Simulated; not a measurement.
Input file:

```yaml
crystal:
  periodic: [false, false, false]
  atoms:
    - { symbol: Si, position_ang: [-0.5968, 0.4949, -0.528] }
    - { symbol: H, position_ang: [0.9262, 0.1626, -0.6208] }
    - { symbol: O, position_ang: [1.155, -0.2873, 0.5641] }
    - { symbol: H, position_ang: [-1.5512, -0.6192, -0.4333] }
    - { symbol: H, position_ang: [-1.1602, 1.489, 0.3856] }
    - { symbol: H, position_ang: [1.227, -1.24, 0.6326] }
basis:
  gaussian: { orbitals: def2-TZVP }
hamiltonian:
  xc: pbe0
relax:
  f_tol: 0.15
  max_steps: 25
  restrain:
    - { distance: [0, 1], at: 2.72, k: 30.0 }
    - { distance: [0, 2], at: 3.07, k: 30.0 }
    - { distance: [1, 2], at: 0.97, k: 30.0 }
output:
  orbitals: {}
```

Launched with:

```bash
$ dft run input.yaml --threads 2 --pin off --max-ram 3072MiB --backend cpu --events-out ev --progress --plain --runs-dir out
```

Hardware: 2 threads of Arm Neoverse V1, on a shared host.

**Question.** Roughly how long does this run take, and how much memory?

**Answer.** 7.7 s, with a peak of 0.13 GiB, for 7 ionic steps.
